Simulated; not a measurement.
## Relaxing ZnCo2

Theory: DFT PBE, scalar-relativistic, plane waves, PAW. Cutoff 420 eV, Γ-centred k mesh, Gaussian smearing, collinear spin, first started from parallel moments.

ZnCo2 was placed on the rutile structure type (P4_2/mnm, No. 136), with Zn in place of Ti, Co in place of O, at a guessed volume.

```xyz
6
Lattice="4.8451 0.0000 0.0000 0.0000 4.8451 0.0000 0.0000 0.0000 3.1208" Properties=species:S:1:pos:R:3 pbc="T T T"
Zn    0.0000    0.0000    0.0000
Zn    2.4226    2.4226    1.5604
Co    1.4826    1.4826    0.0000
Co    0.9400    3.9052    1.5604
Co    3.3625    3.3625    0.0000
Co    3.9052    0.9400    1.5604
```

Steps on the 4×4×6 mesh (6 atoms). 12 of 16 steps are shown, and the free energy counts from the last. Trial steps that were taken back and renewals of the plane-wave basis can be among the rows.

| step | ΔF (meV/atom) | V (Å³/atom) | P (GPa) | largest force component (eV/Å) |
| --- | --- | --- | --- | --- |
| 1 | 759.1 | 12.21 | 53.47 | 1.529 |
| 2 | 393.2 | 13.63 | 24.54 | 0.385 |
| 4 | 228.3 | 15.74 | -1.14 | 0.227 |
| 5 | 215.8 | 15.79 | -5.13 | 0.376 |
| 6 | 202.8 | 15.41 | -4.87 | 0.271 |
| 8 | 193.8 | 15.09 | -0.02 | 0.003 |
| 9 | 115.0 | 15.09 | 7.76 | 0.003 |
| 11 | 20.8 | 15.72 | 3.22 | 0.038 |
| 12 | 10.6 | 16.09 | 1.11 | 0.232 |
| 13 | 8.8 | 16.19 | 0.12 | 0.007 |
| 15 | 0.1 | 16.34 | 0.04 | 0.000 |
| 16 | 0.0 | 16.34 | 0.03 | 0.000 |

A final relaxation ran on a 8×8×10 mesh. The relaxed crystal, P4_2/mnm (No. 136):

Space group P4_2/mnm (No. 136). a = 4.791 Å, b = 4.791 Å, c = 4.265 Å, α = 90.00°, β = 90.00°, γ = 90.00°
| atom | site | symmetry | x | y | z |
| --- | --- | --- | --- | --- | --- |
| Zn | 2a | m.mm | 0.0000 | 0.0000 | 0.0000 |
| Co | 4f | m.2m | 0.3378 | 0.3378 | 0.0000 |

For ZnCo2, the volume per atom is 16.32 Å³. The density is 6.22 g/cm³. The energy over the elements is 1.06 eV/atom. The gap on the 8×8×10 mesh is 0 eV (a metal). The net moment per atom is 1.11 μB. The largest site moment is 1.73 μB.

Formation energies are uncorrected and refer to the elements' standard structures at the same level.

The final run used a 8×8×10 mesh on its 6-atom cell and 0.10 eV smearing. The k mesh leaves about 4 meV/atom of noise in metals.

A structure relaxed within its symmetry needn't be a true minimum.

Cost: 3 runs of about 6.4 core-minutes in all, on Intel Xeon 6975P-C (Granite Rapids) (shared hosts).